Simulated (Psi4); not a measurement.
# Two attempts at [C2H4]+ (SMILES [CH2][CH2+])

Wanted: the vertical excitations of [C2H4]+, CIS/cc-pwCVTZ (density fitting, tdscf states 3, tdscf tda yes).

Program for the calculation: Psi4 1.11.

**1. The molecule**

The species is [C2H4]+ (6 atoms), typed as a doublet with charge +1. SMILES: `[CH2][CH2+]`. Geometry: relaxed at GFN2-xTB.

Bond lengths: C1–C2 1.307 Å, C1–H3 1.097 Å, C1–H4 1.098 Å, C2–H5 1.097 Å, C2–H6 1.097 Å. Angles: C1–C2–H5 125.0°, C1–C2–H6 125.1°, C2–C1–H3 125.1°, C2–C1–H4 125.0°, H5–C2–H6 109.9°, H3–C1–H4 109.9°.

**2. The input as first written**

The input, calc.py:

```python
import psi4

psi4.set_memory('1600 MB')
psi4.set_num_threads(1)
psi4.core.set_output_file('run.log', False)

molecule = psi4.geometry("""
2 2
C     -0.161720    -0.630520    -0.058830
C      0.161070     0.630500     0.058990
H     -1.053630    -1.096470     0.377870
H      0.421130    -1.380370    -0.609050
H      0.716390     1.210870    -0.688350
H     -0.083230     1.265990     0.919370
units angstrom
symmetry c1
""")

psi4.set_options(dict(basis='cc-pwCVTZ', reference='uhf', tdscf_states=3, tdscf_tda=True))

result = psi4.energy('td-scf')
print('E =', round(result, 9))
for k, v in sorted(psi4.core.scalar_variables().items()):
    print(f'{k:45s} {v:18.10f}')
```

Launch:

```console
$ python calc.py
```

stdout:

```text
qcelemental.exceptions.ValidationError: Inconsistent or unspecified chg/mult: sys chg: None, frag chg: [2.0], sys mult: None, frag mult: [2]
```

Run time: 0.66 s. Hardware: 1 thread of Intel Xeon 6975P-C (Granite Rapids), shared host; peak memory 0.13 GiB.

**3. Diagnosis**

The program refused the input.

The telling line is `qcelemental.exceptions.ValidationError: Inconsistent or unspecified chg/mult: sys chg: None, frag chg: [2.0], sys mult: None, frag mult: [2]`. Cause: charge and multiplicity as typed don't fit the electron count or the species meant. To mend it: charge 1 in place of 2.

**4. The mended input**

The input, run.py:

```python
import psi4

psi4.set_memory('1600 MB')
psi4.set_num_threads(1)
psi4.core.set_output_file('c2h4.out', False)

m = psi4.geometry("""
1 2
C     -0.161720    -0.630520    -0.058830
C      0.161070     0.630500     0.058990
H     -1.053630    -1.096470     0.377870
H      0.421130    -1.380370    -0.609050
H      0.716390     1.210870    -0.688350
H     -0.083230     1.265990     0.919370
units angstrom
symmetry c1
""")

psi4.set_options({
    'basis': 'cc-pwCVTZ',
    'reference': 'uhf',
    'tdscf_states': 3,
    'tdscf_tda': True,
})

energy_value = psi4.energy("td-hf")
print(f'td-hf energy: {energy_value:.10f} Eh')
for k, v in sorted(psi4.core.scalar_variables().items()):
    print(f'{k:45s} {v:18.10f}')
```

Launch:

```console
$ python run.py
```

c2h4.out:

```text
=> Loading Basis Set <=

    Name: CC-PWCVTZ
    Role: ORBITAL
    Keyword: BASIS

         ---------------------------------------------------------
                                   SCF
                              UHF Reference
                        1 Threads,   1525 MiB Core
         ---------------------------------------------------------

  ==> Geometry <==

    Molecular point group: c1
    Full point group: C1

    Geometry (in Angstrom), charge = 1, multiplicity = 2:

[... 95 lines left out ...]
   @DF-UHF iter SAD:   -77.32263224196558   -7.73226e+01   0.00000e+00
[... 4 lines left out ...]
   @DF-UHF iter   5:   -77.72734830453875   -3.34340e-03   1.05842e-04 DIIS/ADIIS
[... 4 lines left out ...]
  Energy and wave function converged.
[... 7 lines left out ...]
   @S   Observed:                5.000000000E-01
[... 45 lines left out ...]
    Two-Electron Energy =                  53.9135073363397623
[... 34 lines left out ...]
**********                               WARNING                                **********
[... 68 lines left out ...]
Excited State    2 (1 A):   0.19750 au   230.71 nm f = 0.0495
[... 8 lines left out ...]
Excited State    3 (1 A):   0.23044 au   197.73 nm f = 0.0013
Alpha orbitals:
  Sums of squares: Xssq =  3.029939e-03
Beta orbitals:
  Sums of squares: Xssq =  9.969701e-01
      3a (b) ->   8a (b)    0.114778 ( 1.317%)
      4a (b) ->   9a (b)   -0.143225 ( 2.051%)
      6a (b) ->   8a (b)    0.962560 (92.652%)
      6a (b) ->  17a (b)    0.157570 ( 2.483%)

******************************************************************************************
**********                               WARNING                                **********
**********       The names of excited state variables changed between 1.5       **********
**********     and 1.6. For a quick solution, remove the symmetry specifier     **********
**********   from the variable name. For full details, see 'Notes on Psivars'   **********
**********                        in the documentation.                         **********
******************************************************************************************
```

Run time: 2.8 s. Hardware: 1 thread of Intel Xeon 6975P-C (Granite Rapids), shared host; peak memory 0.25 GiB.

The roots found:

```tsv
excited state	energy (eV)	strength	label
1	4.354	0.0000	A 1
2	5.374	0.0495	A 1
3	6.271	0.0013	A 1
```

**5. Results**

At CIS/cc-pwCVTZ (density fitting, tdscf states 3, tdscf tda yes):

| quantity | value |
| --- | --- |
| ground-state or mean-field energy | -77.72846 Eh |
| HOMO energy (Hartree–Fock orbitals) (highest over α and β) | -19.70 eV |
| LUMO energy (Hartree–Fock orbitals) (lowest over α and β) | -7.34 eV |
| ⟨S²⟩ | 0.763 |
| lowest excitation energy | 4.35 eV |

In words: The brightest of the 3 transitions from the ground state lies at 5.37 eV (231 nm, f = 0.049); the lowest, at 4.35 eV, has f = 0.000.
